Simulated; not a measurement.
# Cl2H2Si: molecular dynamics

Aim: follow the molecule's vibrations and see whether its bonds hold. The start is relaxed first. Runs: 40 steps of 2.5 fs under a Langevin thermostat at 300 K; 166 steps of 0.5 fs under a Langevin thermostat at 400 K; 166 steps of 0.5 fs at constant energy, with velocities drawn for 700 K. SMILES of the start: Cl[SiH2]Cl.

Method: RKS PBE0/6-31G.

**1. Starting point**

Bond lengths: Si1–H2 1.460 Å, Si1–Cl3 2.130 Å, Si1–H4 1.459 Å, Si1–Cl5 2.128 Å. Angles: H2–Si1–Cl3 109.4°, H2–Si1–H4 109.5°, H2–Si1–Cl5 109.5°, Cl3–Si1–H4 109.5°, Cl3–Si1–Cl5 109.5°, H4–Si1–Cl5 109.5°.

Structure file:

```xyz
5

Si    0.0000    0.0000    0.0000
H     0.0000    0.0000    1.4600
Cl    2.0086    0.0000   -0.7093
H    -0.6877    1.1914   -0.4862
Cl   -1.0032   -1.7381   -0.7093
```

**2. Relaxing the start**

input.yaml

```yaml
crystal:
  periodic: [false, false, false]
  atoms:
    - { symbol: Si, position_ang: [0.0, 0.0, 0.0] }
    - { symbol: H, position_ang: [0.0, 0.0, 1.46] }
    - { symbol: Cl, position_ang: [2.0086, 0.0, -0.7093] }
    - { symbol: H, position_ang: [-0.6877, 1.1914, -0.4862] }
    - { symbol: Cl, position_ang: [-1.0032, -1.7381, -0.7093] }
basis:
  gaussian: { orbitals: "6-31G" }
hamiltonian:
  xc: pbe0
relax:
  f_tol: 0.02
  max_steps: 40
output:
  orbitals: {}
```

The run is started by

```console
$ dft run input.yaml --threads 1 --pin off --max-ram 2048MiB --backend cpu --events-out ev --progress --plain --runs-dir out
```

Output, shortened:

```text
Warning: RAYON_NUM_THREADS=1 ignored (pool sized by the plan → 1); use --threads N
[...]
Functional definition: PBE0
[...]
518 factors; integrals over basis functions are off by at most 1.5e-4 eV
[...]
mean field -32942.57585434 eV, -1210.6173333670 hartree, gradient 1.5e-5 eV, S^2 0.000000; 0 other end points of the search recorded, 0 dependent functions left out
[...]
reference -32942.57587743 eV, -1210.6173342157 hartree; 25, 25 occupied and 18, 18 virtual orbitals, 518 factors
relax step   1: F+E_penalty+E_count = -32942.57585434 eV  Δ(F+E_penalty+E_count) = +0.000e0 eV  max|allowed force component| = 6.317e-1 eV/Å  Δτ_max = 0.0000 Å  (20 SCF iters, accepted)
[...]
relax step   3: F+E_penalty+E_count = -32942.62932210 eV  Δ(F+E_penalty+E_count) = -1.112e-3 eV  max|allowed force component| = 8.746e-2 eV/Å  Δτ_max = 0.0102 Å  (24 SCF iters, accepted)
[...]
relax step   4: F+E_penalty+E_count = -32942.62970572 eV  Δ(F+E_penalty+E_count) = -3.836e-4 eV  max|allowed force component| = 4.487e-3 eV/Å  Δτ_max = 0.0049 Å  (19 SCF iters, accepted)
518 factors; integrals over basis functions are off by at most 1.6e-4 eV
mean field -32942.62970572 eV, -1210.6193123688 hartree, gradient 6.9e-6 eV, S^2 0.000000; 1 other end points of the search recorded, 0 dependent functions left out
[...]
reference -32942.62972894 eV, -1210.6193132221 hartree; 25, 25 occupied and 18, 18 virtual orbitals, 518 factors
Total energy: -32942.62972894 eV, -1210.6193132221 hartree
Atom 0 at    -0.008771     0.015892     0.013216 Å, force    -0.003558     0.003630     0.003914 eV/Å
Atom 1 at     0.030036    -0.051582     1.501933 Å, force    -0.000795     0.000990    -0.003067 eV/Å
Atom 2 at     2.032866     0.026836    -0.701439 Å, force     0.004487    -0.000028    -0.001810 eV/Å
Atom 3 at    -0.697461     1.208939    -0.556608 Å, force     0.001197    -0.002445     0.002007 eV/Å
Atom 4 at    -1.038970    -1.746785    -0.701902 Å, force    -0.001331    -0.002147    -0.001044 eV/Å
Dipole moment:    -0.245507     0.425295     0.347075 e Å
```

It took 7.7 s on 1 thread of Arm Neoverse V1, shared host; peak memory 0.1 GiB.

Relaxation path:

```tsv
step	energy from step 1 (eV)	largest force component (eV/Å)
1	0.0000	0.6317
2	-0.0524	0.1115
3	-0.0535	0.0875
4	-0.0539	0.0045
```

Step 1 is the start.

After: Bond lengths: Si1–H2 1.491 Å, Si1–Cl3 2.163 Å, Si1–H4 1.491 Å, Si1–Cl5 2.163 Å. Angles: H2–Si1–Cl3 107.8°, H2–Si1–H4 115.5°, H2–Si1–Cl5 107.8°, Cl3–Si1–H4 107.8°, Cl3–Si1–Cl5 110.1°, H4–Si1–Cl5 107.8°.

**3. Run 1**

40 steps of 2.5 fs under a Langevin thermostat at 300 K, from the relaxed start.

input.yaml

```yaml
crystal:
  periodic: [false, false, false]
  atoms:
    - { symbol: Si, position_ang: [-0.008771, 0.015892, 0.013216] }
    - { symbol: H, position_ang: [0.030036, -0.051582, 1.501933] }
    - { symbol: Cl, position_ang: [2.032866, 0.026836, -0.701439] }
    - { symbol: H, position_ang: [-0.697461, 1.208939, -0.556608] }
    - { symbol: Cl, position_ang: [-1.03897, -1.746785, -0.701902] }
basis:
  gaussian: { orbitals: "6-31G" }
hamiltonian:
  xc: pbe0
md:
  timestep: 2.5
  n_steps: 40
  ensemble: nvt_langevin
  temperature: 300.0
  initial_velocities: maxwell_boltzmann
  seed: 880189
  friction: 0.05
```

The run is started by

```console
$ dft run input.yaml --threads 1 --pin off --max-ram 2048MiB --backend cpu --events-out ev --progress --plain --runs-dir out
```

Output, shortened:

```text
Warning: RAYON_NUM_THREADS=1 ignored (pool sized by the plan → 1); use --threads N
[...]
[... 1 set-up line as earlier in the session ...]
[...]
518 factors; integrals over basis functions are off by at most 1.6e-4 eV
[...]
mean field -32942.62970565 eV, -1210.6193123663 hartree, gradient 1.5e-5 eV, S^2 0.000000; 0 other end points of the search recorded, 0 dependent functions left out
[...]
reference -32942.62972887 eV, -1210.6193132196 hartree; 25, 25 occupied and 18, 18 virtual orbitals, 518 factors
md step     0: t =     0.00 fs  T =   240.0 K  F+E_penalty+E_count = -32942.62970565 eV  E_kin = 0.155112 eV  (20 SCF iters)
[...]
md step    10: t =    25.00 fs  T =   374.4 K  F+E_penalty+E_count = -32942.57044363 eV  E_kin = 0.241958 eV  (24 SCF iters)
[...]
md step    20: t =    50.00 fs  T =   273.3 K  F+E_penalty+E_count = -32942.40262203 eV  E_kin = 0.176644 eV  (24 SCF iters)
[...]
md step    30: t =    75.00 fs  T =   361.4 K  F+E_penalty+E_count = -32942.53230663 eV  E_kin = 0.233547 eV  (25 SCF iters)
[...]
md step    39: t =    97.50 fs  T =   312.9 K  F+E_penalty+E_count = -32942.53642043 eV  E_kin = 0.202203 eV  (24 SCF iters)
[...]
md step    40: t =   100.00 fs  T =   355.1 K  F+E_penalty+E_count = -32942.51651949 eV  E_kin = 0.229471 eV  (21 SCF iters)
Total energy: -32942.51654288 eV, -1210.6151537111 hartree
Atom 0 at    -0.077492     0.225594    -0.027878 Å, force    -1.088760     0.212636    -0.698553 eV/Å
Atom 1 at    -0.012332     0.118551     1.431767 Å, force     0.104872    -0.075210     0.513437 eV/Å
Atom 2 at     1.949216     0.284164    -0.777485 Å, force    -0.124578     0.112370    -0.059093 eV/Å
Atom 3 at    -0.945999     1.461455    -0.459496 Å, force     0.788608    -0.972832     0.075876 eV/Å
Atom 4 at    -1.059869    -1.645946    -0.727110 Å, force     0.319858     0.723035     0.168332 eV/Å
Dipole moment:    -0.196484     0.462854     0.339950 e Å
```

Wall time 64 s (1 thread of Arm Neoverse V1, shared host); peak memory 0.095 GiB.

**4. Frames and traces**

The trajectory, every 3 steps (energies from step 0):

```tsv
time (fs)	T (K)	potential energy change (meV/atom)
0.0	240	0.0
7.5	151	10.3
15.0	273	18.0
22.5	200	18.6
30.0	387	26.3
37.5	266	29.2
45.0	256	38.0
52.5	424	21.2
60.0	508	13.8
67.5	272	31.0
75.0	361	19.5
82.5	400	16.2
90.0	339	11.1
97.5	313	18.7
100.0	355	22.6
```

time (fs), T (K) and a bar:
```
      0.0        240 ########
      5.0        152 
      7.5        151 
     12.5        218 ######
     17.5        204 ####
     22.5        200 ####
     25.0        374 ###################
     30.0        387 ####################
     35.0        229 #######
     40.0        189 ###
     42.5        173 ##
     47.5        263 #########
     52.5        424 #######################
     57.5        266 ##########
     60.0        508 ##############################
     65.0        224 ######
     70.0        192 ####
     75.0        361 ##################
     77.5        163 #
     82.5        400 #####################
     87.5        294 ############
     92.5        304 #############
     95.0        293 ############
    100.0        355 #################
```

**5. Snapshots as a file**

Positions (Å) and forces (eV/Å):

```xyz
5
time_fs=12.5 T=218 dE=0.0806
Si   -0.017   -0.017    0.028    0.139    1.520    0.101
H     0.017    0.060    1.560   -0.042   -0.233   -0.719
Cl    2.049    0.072   -0.698   -0.271   -0.160    0.167
H    -0.683    1.214   -0.637    0.291   -0.770    0.454
Cl   -1.032   -1.752   -0.687   -0.118   -0.356   -0.004
5
time_fs=25.0 T=374 dE=0.0593
Si    0.020    0.011    0.026   -0.294   -0.326    0.890
H     0.016   -0.020    1.579    0.127   -0.050   -1.006
Cl    2.051    0.131   -0.714   -0.103   -0.110    0.072
H    -0.733    1.141   -0.553   -0.055    0.285   -0.092
Cl   -1.059   -1.759   -0.685    0.325    0.201    0.135
5
time_fs=37.5 T=266 dE=0.1462
Si    0.066    0.065   -0.010   -0.909   -1.501    1.372
H     0.245   -0.163    1.518   -0.294    0.255   -0.973
Cl    2.042    0.193   -0.732    0.737    0.029   -0.513
H    -0.729    1.222   -0.451   -0.156    0.313   -0.119
Cl   -1.055   -1.766   -0.718    0.622    0.904    0.233
5
time_fs=50.0 T=273 dE=0.2271
Si    0.049    0.084   -0.024    0.100   -1.684    2.129
H     0.214    0.000    1.560   -0.236   -0.153   -1.479
Cl    2.058    0.237   -0.747    0.172   -0.070   -0.314
H    -0.698    1.257   -0.356   -0.684    0.963   -0.624
Cl   -1.068   -1.736   -0.735    0.649    0.943    0.288
5
time_fs=62.5 T=305 dE=0.1885
Si   -0.009    0.086   -0.029    1.044   -1.063    1.387
H     0.077   -0.090    1.541    0.030    0.303   -1.368
Cl    2.094    0.261   -0.797   -1.098   -0.083    0.312
H    -0.866    1.132   -0.542   -0.219    0.928   -0.269
Cl   -1.066   -1.682   -0.724    0.243   -0.084   -0.061
5
time_fs=75.0 T=361 dE=0.0974
Si   -0.053    0.110   -0.028    1.452   -0.281    0.360
H     0.128   -0.116    1.460   -0.142    0.253   -0.410
Cl    2.064    0.293   -0.807   -1.085   -0.168    0.282
H    -0.736    1.330   -0.503   -0.232    0.151   -0.051
Cl   -1.062   -1.668   -0.716    0.006    0.045   -0.181
5
time_fs=87.5 T=294 dE=0.0687
Si   -0.035    0.144   -0.036    0.139    0.425   -0.574
H     0.192    0.122    1.397   -0.143   -0.277    0.842
Cl    1.987    0.309   -0.796    0.029   -0.126   -0.220
H    -0.734    1.395   -0.473   -0.141   -0.257   -0.126
Cl   -1.058   -1.640   -0.726    0.117    0.235    0.078
5
time_fs=100.0 T=355 dE=0.1132
Si   -0.077    0.226   -0.028   -1.089    0.213   -0.699
H    -0.012    0.119    1.432    0.105   -0.075    0.513
Cl    1.949    0.284   -0.777   -0.125    0.112   -0.059
H    -0.946    1.462   -0.460    0.789   -0.973    0.076
Cl   -1.060   -1.646   -0.727    0.320    0.723    0.168
```

On run 1: Against a set 300 K the second half averages 301 K with a spread of 77 K. A step of 2.5 fs is long for atoms as light as 1 u, and this run prints no conserved energy by which to check it. The bonds all hold.

**6. Run 2**

166 steps of 0.5 fs under a Langevin thermostat at 400 K, from the relaxed start.

input.yaml, as its differences from that of step 3:

```diff
@@ -13,8 +13,8 @@
 md:
-  timestep: 2.5
-  n_steps: 40
+  timestep: 0.5
+  n_steps: 166
   ensemble: nvt_langevin
-  temperature: 300.0
+  temperature: 400.0
   initial_velocities: maxwell_boltzmann
-  seed: 880189
-  friction: 0.05
+  seed: 483996
+  friction: 0.02
```

The run is started by

```console
$ dft run input.yaml --threads 1 --pin off --max-ram 2048MiB --backend cpu --events-out ev --progress --plain --runs-dir out
```

Output, shortened:

```text
Warning: RAYON_NUM_THREADS=1 ignored (pool sized by the plan → 1); use --threads N
[...]
[... 1 set-up line as earlier in the session ...]
[...]
518 factors; integrals over basis functions are off by at most 1.6e-4 eV
[...]
mean field -32942.62970565 eV, -1210.6193123663 hartree, gradient 1.5e-5 eV, S^2 0.000000; 0 other end points of the search recorded, 0 dependent functions left out
[...]
reference -32942.62972887 eV, -1210.6193132196 hartree; 25, 25 occupied and 18, 18 virtual orbitals, 518 factors
md step     0: t =     0.00 fs  T =   320.0 K  F+E_penalty+E_count = -32942.62970565 eV  E_kin = 0.206816 eV  (20 SCF iters)
[...]
md step    21: t =    10.50 fs  T =   179.8 K  F+E_penalty+E_count = -32942.58989396 eV  E_kin = 0.116186 eV  (20 SCF iters)
[...]
md step    42: t =    21.00 fs  T =   274.0 K  F+E_penalty+E_count = -32942.55472309 eV  E_kin = 0.177080 eV  (21 SCF iters)
[...]
md step    63: t =    31.50 fs  T =   289.8 K  F+E_penalty+E_count = -32942.52125704 eV  E_kin = 0.187298 eV  (25 SCF iters)
[...]
md step    82: t =    41.00 fs  T =   290.0 K  F+E_penalty+E_count = -32942.46952255 eV  E_kin = 0.187457 eV  (26 SCF iters)
md step    83: t =    41.50 fs  T =   225.2 K  F+E_penalty+E_count = -32942.45947679 eV  E_kin = 0.145564 eV  (19 SCF iters)
```

**7. More of the same log: dynamics from the start**

The log, continued, shortened:

```text
md step    84: t =    42.00 fs  T =   226.1 K  F+E_penalty+E_count = -32942.45881651 eV  E_kin = 0.146119 eV  (20 SCF iters)
[...]
md step   104: t =    52.00 fs  T =   460.0 K  F+E_penalty+E_count = -32942.57192129 eV  E_kin = 0.297311 eV  (25 SCF iters)
[...]
md step   124: t =    62.00 fs  T =   219.6 K  F+E_penalty+E_count = -32942.57281062 eV  E_kin = 0.141899 eV  (24 SCF iters)
[...]
md step   144: t =    72.00 fs  T =   275.4 K  F+E_penalty+E_count = -32942.48478726 eV  E_kin = 0.177984 eV  (24 SCF iters)
[...]
md step   164: t =    82.00 fs  T =   187.9 K  F+E_penalty+E_count = -32942.55046495 eV  E_kin = 0.121417 eV  (23 SCF iters)
[...]
md step   165: t =    82.50 fs  T =   214.0 K  F+E_penalty+E_count = -32942.56349012 eV  E_kin = 0.138303 eV  (23 SCF iters)
[...]
md step   166: t =    83.00 fs  T =   233.4 K  F+E_penalty+E_count = -32942.57250341 eV  E_kin = 0.150861 eV  (21 SCF iters)
Total energy: -32942.57252649 eV, -1210.6172110710 hartree
Atom 0 at    -0.133918    -0.006307    -0.075140 Å, force    -1.008537     0.728656     0.268574 eV/Å
Atom 1 at    -0.189484     0.224915     1.406014 Å, force     0.170063    -0.160063    -0.126277 eV/Å
Atom 2 at     1.849977     0.178586    -0.787624 Å, force     0.660439     0.044019    -0.176553 eV/Å
Atom 3 at    -1.030054     0.947913    -0.811993 Å, force     0.275250     0.027480     0.050815 eV/Å
Atom 4 at    -0.972854    -1.904289    -0.554395 Å, force    -0.097215    -0.640092    -0.016560 eV/Å
Dipole moment:    -0.213132     0.394778     0.280954 e Å
```

Wall time 4.2 min (1 thread of Arm Neoverse V1, shared host); peak memory 0.094 GiB.

(Part 1 of 2 ends here.)
